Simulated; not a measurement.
## [OH···H···Cl], doublet: the ladder up to UCCSDT(Q)

Geometry: a point of a hydrogen-transfer path between rigid fragments, not a stationary point.

```xyz
4

O    -0.8562   -0.2316    0.0000
H    -1.1055    0.6949    0.0000
H     0.1538   -0.2316    0.0000
Cl    1.8078   -0.2316    0.0000
```

Basis cc-pVDZ. Only valence electrons are correlated (noble-gas cores frozen), which leaves 15 electrons in 36 orbitals. Prefix R: restricted or restricted open-shell reference; prefix U: unrestricted. Active spaces: pair = (3e, 3o) about the gap; valence = (15e, 10o) chosen from the atoms' valence shells.

Full CI isn't at hand for all of this; UCCSDT(Q) serves as the reference, and is uncertain by about the last step of the cluster series. The frozen core follows each run's orbitals, which can shift R against U totals by a few meV.

For open shells CISD is restricted-active-space CI with the open shells as a complete middle space.

The UHF ⟨S²⟩ is 0.769 and the T1 diagnostic (RCCSD) is 0.0245. The largest doubles amplitude (RCCSD) is 0.034 and the T1 diagnostic (UCCSD) is 0.0163.

```json
{"level": "UHF", "E − E(RHF) (eV)": "-0.1787"}
{"level": "RMP2", "E − E(RHF) (eV)": "-9.0288"}
{"level": "UMP2", "E − E(RHF) (eV)": "-9.0037"}
{"level": "RCCSD", "E − E(RHF) (eV)": "-9.6987"}
{"level": "UCCSD", "E − E(RHF) (eV)": "-9.7026"}
{"level": "RCCSD(T)", "E − E(RHF) (eV)": "-9.8615"}
{"level": "UCCSD(T)", "E − E(RHF) (eV)": "-9.8621"}
```

(1) Estimate how far UCCSDT(Q) in cc-pVDZ lies from RCCSD(T). The table doesn't fix it; the size of (T) and the diagnostics are the guide.

(1) UCCSDT(Q) in cc-pVDZ lies 3.3 kJ/mol below RCCSD(T), which is 21 % of the (T) step (-15.7 kJ/mol). The diagnostics are small and one determinant leads, so the series closes fast and only a small part of (T) is left.

The other levels:

| level | E − E(UCCSDT(Q)) (kJ/mol) | share of correlation (%) | wall time |
| --- | --- | --- | --- |
| CISD | 95.9 | 89.95 | 4.7 s |
| BCCD(T) | 3.3 | 99.66 | 7 s |
| RCCSDT | 2.0 | 99.79 | – |
| UCCSDT | 2.0 | 99.79 | – |
| RCCSDT(Q) | 0.1 | 99.99 | 51 s |
| CASSCF (pair space) | 890.7 | 6.72 | – |
| NEVPT2 (pair space) | 83.8 | 91.22 | 2.2 s |
| MRCISD (pair space) | 84.2 | 91.18 | – |
| MRCISD+Q (pair space) | 10.7 | 98.88 | 2.4 s |
| CASSCF (valence space) | 798.4 | 16.38 | – |
| NEVPT2 (valence space) | 146.7 | 84.63 | 3.7 s |
| NEVPT4(SD) (valence space) | 12.2 | 98.73 | 6.5 s |
| MRCISD (valence space) | 66.4 | 93.05 | – |
| MRCISD+Q (valence space) | 5.8 | 99.39 | 7.5 s |

The correlation energy at UCCSDT(Q), counted from RHF, is -9.896 eV. That run took 45 s on 1 thread of Arm Neoverse V1, shared host.

Times hold each run's SCF and search for its determinant on a shared host, so for small cases they say little of a method's own cost; they ran on 1 thread of Arm Neoverse V1.

Natural occupations of CASSCF (valence space) about the gap: 1.999 1.998 1.977 1.972 1.003 0.028 0.023; effectively unpaired electrons, Σ n²(2−n)², 1.01.
